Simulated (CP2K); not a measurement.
**C3H6N2O (SMILES N/C=C(\N)C=O): PM3**

What is the vertical electron affinity of C3H6N2O at PM3? 

The results are computed with CP2K 2026.2.

4 further runs of the same task are left out: 1 that didn't finish, 3 set aside as unsound or not needed.

**1. The system as given**

C3H6N2O: 12 atoms, total charge 0, spin state singlet. As SMILES, `N/C=C(\N)C=O`. Geometry: a rough force-field guess. This is one conformer, not always the lowest.

Bond lengths: N1–C2 1.409 Å, C2–C3 1.328 Å, C3–N4 1.455 Å, C3–C5 1.498 Å, C5–O6 1.249 Å, N1–H7 1.005 Å, N1–H8 1.020 Å, C2–H9 1.122 Å, N4–H10 0.952 Å, N4–H11 1.039 Å, C5–H12 1.107 Å. Some angles: N1–C2–C3 124.9°, C2–C3–N4 125.4°, C2–C3–C5 118.9°, N4–C3–C5 115.5°, C3–C5–O6 124.0°, N1–C2–H9 115.1°, C3–C2–H9 119.9°, C2–N1–H7 110.0°, C2–N1–H8 106.6°, C3–N4–H10 113.4°.

**2. Energy and gradient at PM3**

The input, mol.inp:

```
&GLOBAL
   PROJECT_NAME mol
   RUN_TYPE ENERGY_FORCE
   PRINT_LEVEL MEDIUM
&END GLOBAL

&FORCE_EVAL
   METHOD Quickstep
   &DFT
      &QS
         METHOD PM3
         EPS_DEFAULT 1.0E-10
         &SE
            &COULOMB
               CUTOFF [angstrom] 50
               RC_RANGE [angstrom] 0
            &END COULOMB
            &EXCHANGE
               CUTOFF [angstrom] 50
               RC_RANGE [angstrom] 0
            &END EXCHANGE
         &END SE
      &END QS
      &POISSON
         PERIODIC NONE
         POISSON_SOLVER ANALYTIC
      &END POISSON
      &SCF
         SCF_GUESS ATOMIC
         EPS_SCF 1.0E-06
         MAX_SCF 80
         &DIAGONALIZATION
            ALGORITHM STANDARD
         &END DIAGONALIZATION
         &MIXING
            METHOD DIRECT_P_MIXING
            ALPHA 0.4
         &END MIXING
      &END SCF
      &PRINT
         &MOMENTS
            PERIODIC F
            REFERENCE COM
            MAX_MOMENT 1
         &END MOMENTS
         &MO ON
            ENERGIES T
            OCCUPATION_NUMBERS T
            NDIGITS 6
            &EACH
               QS_SCF 0
            &END EACH
            ADD_LAST NUMERIC
         &END MO
         &HIRSHFELD OFF
         &END HIRSHFELD
      &END PRINT
   &END DFT
   &SUBSYS
      &CELL
         ABC 16.3 16.4 14
         PERIODIC NONE
      &END CELL
      &COORD
         N      7.030500     6.293600     7.113950
         C      7.333400     7.654600     7.315050
         C      8.366800     8.290300     6.775550
         N      9.416700     7.670700     5.980950
         C      8.572300     9.738800     7.097050
         O      7.848000    10.391100     7.877650
         H      7.318600     6.008900     6.193850
         H      6.020300     6.202000     7.217250
         H      6.648300     8.196100     8.019050
         H     10.279700     8.040200     6.141450
         H      9.329800     6.657700     6.192850
         H      9.437700    10.237000     6.618450
      &END COORD
   &END SUBSYS
   &PRINT
      &FORCES ON
      &END FORCES
   &END PRINT
&END FORCE_EVAL
```

Started as:

```
$ OMP_NUM_THREADS=1 cp2k.psmp -i mol.inp -o mol.out
```

Output:

```text
CP2K| version string:                                       CP2K version 2026.2
[...]
 GLOBAL| Method name                                                        CP2K
[...]
 GLOBAL| Run type                                                   ENERGY_FORCE
[...]
                             - Atoms:                                         12
[...]
                             - Spherical basis functions:                     30
[...]
 Number of electrons:                                                         34
[...]
     1 P_Mix/Diag. 0.40E+00    0.0     0.87589130       -30.0095899398 -3.00E+01
[...]
    20 DIIS/Diag.  0.55E-07    0.0     0.00000024       -39.1558589643 -1.89E-12
  *** SCF run converged in    20 steps ***
  Core-core repulsion energy [eV]:                           2841.19932456031756
  Core Hamiltonian energy [eV]:                             -1670.06964611654280
  Two-electron integral energy [eV]:                        -4473.22957391029649
  Electronic energy [eV]:                                   -3906.68443307169082
  Total energy [eV]:                                        -1065.48510851137348
  Atomic reference energy [eV]:                              1064.87005560084299
  Heat of formation [kcal/mol]:                               -14.18345818619132
[...]
 SE_DIPOLE| Moment [Debye]         -0.59313679       2.07589222       1.08627181
 SE_DIPOLE| Derivative [a.u.]       0.00000000       0.00000000       0.00000000
 ENERGY| Total FORCE_EVAL ( QS ) energy [hartree]            -39.155858964323073
 FORCES| Atomic forces [hartree/bohr]
 FORCES|   Atom     x               y               z               |f|
 FORCES|      1 -2.17806219E-02 -5.70532541E-03 -6.60774787E-03   2.34650497E-02
 FORCES|      2 -3.62543102E-02 -5.06771282E-03  1.54412422E-02   3.97301986E-02
 FORCES|      3  4.78507778E-02  3.61103704E-02  2.46920387E-03   5.99979396E-02
 FORCES|      4 -6.03901256E-02 -4.14726442E-02 -3.16929703E-03   7.33279751E-02
 FORCES|      5 -3.08035783E-02  2.53519051E-02  3.26173487E-02   5.15312620E-02
 FORCES|      6  3.64442078E-02 -3.55312930E-02 -4.17346450E-02   6.58212249E-02
 FORCES|      7 -3.22881808E-03 -3.47608538E-03  7.70593871E-03   9.04930534E-03
 FORCES|      8  1.84926656E-02 -4.66811495E-03 -2.20258392E-03   1.91995145E-02
 FORCES|      9  6.04062711E-03 -4.40648646E-03 -7.13414705E-03   1.03345224E-02
 FORCES|     10  3.08667904E-02  1.12932103E-02  1.10478155E-02   3.46749128E-02
 FORCES|     11  1.61829561E-02  2.76647954E-02 -9.79855642E-03   3.35147830E-02
 FORCES|     12 -3.42057080E-03 -9.26190553E-05  1.36542827E-03   3.68419289E-03
 FORCES| Sum     4.99600361E-16 -9.71445147E-16  4.02455846E-16
[...]
```

Run time: 0.2 s. Hardware: 1 thread of Arm Neoverse V2, shared host.

**3. The doublet anion**

The input, run.inp:

```
&GLOBAL
  PROJECT run
  RUN_TYPE ENERGY_FORCE
  PRINT_LEVEL MEDIUM
&END GLOBAL

&FORCE_EVAL
  METHOD QUICKSTEP
  &DFT
    CHARGE -1
    MULTIPLICITY 2
    LSD T
    &QS
      METHOD PM3
      EPS_DEFAULT 1.0E-10
      &SE
        &COULOMB
          CUTOFF [angstrom] 50
          RC_RANGE [angstrom] 0
        &END COULOMB
        &EXCHANGE
          CUTOFF [angstrom] 50
          RC_RANGE [angstrom] 0
        &END EXCHANGE
      &END SE
    &END QS
    # isolated system
    &POISSON
      PERIODIC NONE
      POISSON_SOLVER ANALYTIC
    &END POISSON
    &SCF
      SCF_GUESS ATOMIC
      EPS_SCF 1.0E-06
      MAX_SCF 50
      &OT ON
        MINIMIZER CG
        PRECONDITIONER FULL_SINGLE_INVERSE
      &END OT
      &OUTER_SCF
        EPS_SCF 1.0E-06
        MAX_SCF 10
      &END OUTER_SCF
    &END SCF
    # extra output
    &PRINT
      &MOMENTS
        PERIODIC F
        REFERENCE COM
        MAX_MOMENT 1
      &END MOMENTS
      &MO_CUBES
        NLUMO 3
        NHOMO -1
        WRITE_CUBE F
      &END MO_CUBES
      &HIRSHFELD OFF
      &END HIRSHFELD
    &END PRINT
  &END DFT
  # atoms, cell and kinds
  &SUBSYS
    &CELL
      ABC [angstrom] 16.3 16.4 14
      PERIODIC NONE
    &END CELL
    &COORD
      N      7.030500     6.293600     7.113950
      C      7.333400     7.654600     7.315050
      C      8.366800     8.290300     6.775550
      N      9.416700     7.670700     5.980950
      C      8.572300     9.738800     7.097050
      O      7.848000    10.391100     7.877650
      H      7.318600     6.008900     6.193850
      H      6.020300     6.202000     7.217250
      H      6.648300     8.196100     8.019050
      H     10.279700     8.040200     6.141450
      H      9.329800     6.657700     6.192850
      H      9.437700    10.237000     6.618450
    &END COORD
  &END SUBSYS
  # extra output
  &PRINT
    &FORCES ON
    &END FORCES
  &END PRINT
&END FORCE_EVAL
```

Started as:

```
$ OMP_NUM_THREADS=1 cp2k.psmp -i run.inp -o run.out
```

Output:

```text
CP2K| version string:                                       CP2K version 2026.2
[...]
 GLOBAL| Method name                                                        CP2K
[...]
 GLOBAL| Run type                                                   ENERGY_FORCE
[...]
                             - Atoms:                                         12
[...]
                             - Spherical basis functions:                     30
[...]
 Number of electrons:                                                         18
[...]
     1 OT CG       0.80E-01    0.0     0.13410761       -30.7400979043 -3.07E+01
[...]
    19 OT CG       0.53E+00    0.0     0.00000098       -39.1731853991 -5.35E-10
  *** SCF run converged in    19 steps ***
  Core-core repulsion energy [eV]:                           2841.19932456031756
  Core Hamiltonian energy [eV]:                             -1706.18650938453879
  Two-electron integral energy [eV]:                        -4401.93879991217364
  Electronic energy [eV]:                                   -3907.15590934062539
  Total energy [eV]:                                        -1065.95658478030805
  Atomic reference energy [eV]:                              1064.87005560084299
  Heat of formation [kcal/mol]:                               -25.05596009898796
[...]
 SE_DIPOLE| Moment [Debye]         -1.06666806       3.67628405       1.78293182
 SE_DIPOLE| Derivative [a.u.]       0.00000000       0.00000000       0.00000000
 *** WARNING in qs_scf_post_se.F:140 :: Printing of MO cube files not ***
 *** implemented for Semi-Empirical method.                           ***
 ENERGY| Total FORCE_EVAL ( QS ) energy [hartree]            -39.173185399420966
 FORCES| Atomic forces [hartree/bohr]
 FORCES|   Atom     x               y               z               |f|
 FORCES|      1 -1.78841439E-02 -2.61572702E-02  1.55425191E-03   3.17247708E-02
 FORCES|      2 -6.56670362E-02 -1.47662260E-02  3.79100447E-02   7.72487706E-02
 FORCES|      3  7.95822844E-02  1.02525941E-01 -8.86007074E-03   1.30090005E-01
 FORCES|      4 -5.93799761E-02 -4.27216965E-02 -1.36335381E-02   7.44110091E-02
 FORCES|      5  2.16100607E-04 -5.28952765E-02 -1.63637579E-02   5.53690306E-02
 FORCES|      6 -2.71331252E-03  6.66803196E-03  1.31410835E-03   7.31789559E-03
 FORCES|      7 -6.61207163E-03 -8.38850067E-04  3.45762359E-03   7.50854990E-03
 FORCES|      8  1.48582988E-02 -2.05278149E-03 -7.44624154E-03   1.67460284E-02
 FORCES|      9  9.38062487E-03 -5.62083133E-03 -8.60920571E-03   1.39179126E-02
 FORCES|     10  3.25225386E-02  9.58098454E-03  1.53822109E-02   3.72306754E-02
 FORCES|     11  1.80122775E-02  2.66249477E-02 -6.35855620E-03   3.27682959E-02
 FORCES|     12 -2.31558449E-03 -3.46973027E-04  1.65313073E-03   2.86621057E-03
 FORCES| Sum    -4.16333634E-16 -8.46545056E-16  5.82867088E-16
[...]
```

Wall time 1.2 s (1 thread of Arm Neoverse V2, shared host).

**4. Results**

At PM3:

| quantity | value |
| --- | --- |
| singlet C3H6N2O: total energy | -39.15586 Eh |
| singlet C3H6N2O: dipole moment | 2.42 D |
| singlet C3H6N2O: HOMO energy | -8.60 eV |
| singlet C3H6N2O: heat of formation at this unrelaxed shape | -14.2 kcal/mol |
| singlet C3H6N2O: largest force on an atom | 3.771 eV/Å |
| doublet anion: total energy | -39.17319 Eh |
| doublet anion: heat of formation at this unrelaxed shape | -25.1 kcal/mol |
| doublet anion: largest force on an atom | 6.689 eV/Å |
| vertical electron affinity (to the doublet anion) | 0.471 eV |

What this shows: At fixed nuclei the extra electron is bound by 0.47 eV (10.9 kcal/mol). The largest force (singlet C3H6N2O) is 3.77 eV/Å: the shape isn't a stationary point for this species at this level. A minimal valence basis can't be trusted even for the sign of an electron affinity.
